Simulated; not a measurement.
Input (PBE0/def2-SVP):

Input:
```yaml
crystal:
  periodic: [false, false, false]
  atoms:
    - {symbol: O, position_ang: [0.08242012, -0.65307308, -0.27251841]}
    - {symbol: C, position_ang: [0.05944358, 0.81611492, 0.02420122]}
    - {symbol: C, position_ang: [1.27962424, -1.22791635, 0.11217570]}
    - {symbol: C, position_ang: [-1.41575988, 1.14327758, 0.16617260]}
    - {symbol: H, position_ang: [0.38802558, 1.28228298, -0.93384472]}
    - {symbol: H, position_ang: [1.20119300, -2.32198246, -0.00706601]}
    - {symbol: H, position_ang: [2.13924714, -0.88864672, -0.50001802]}
    - {symbol: H, position_ang: [1.53362274, -0.98388112, 1.15823764]}
    - {symbol: H, position_ang: [-2.08405563, 0.76161145, -0.64762280]}
    - {symbol: H, position_ang: [-1.83735447, 0.75179719, 1.10337251]}
    - {symbol: H, position_ang: [-1.53988680, 2.23454646, 0.19179143]}
basis:
  gaussian:
    orbitals: def2-SVP
hamiltonian:
  xc: {name: PBE0}
total_charge: -1
```

Output:

```
WARN dft: RAYON_NUM_THREADS=4 ignored (pool sized by the plan → 4); use --threads N
Functional definition: PBE0
integrals: 0.03 GiB planned
1023 factors; their error is unknown
mean field: 0.28 GiB planned
mean field evaluation 1: about -5256.6076 eV, gradient 3.2e1 eV
mean field evaluation 2: about -5255.6072 eV, gradient 3.8e1 eV
mean field evaluation 4: about -5259.3195 eV, gradient 1.9e0 eV
mean field evaluation 8: about -5259.3260 eV, gradient 2.1e-2 eV
mean field evaluation 16: about -5259.3174 eV, gradient 8.2e-5 eV
mean field -5259.31744462 eV, -193.2763511965 hartree, gradient 8.2e-5 eV, S^2 0.000000; 0 other end points of the search recorded, 0 dependent functions left out
reference -5259.31747023 eV, -193.2763521376 hartree; 17, 17 occupied and 74, 74 virtual orbitals, 1023 factors
Total energy: -5259.31747023 eV, -193.2763521376 hartree
```
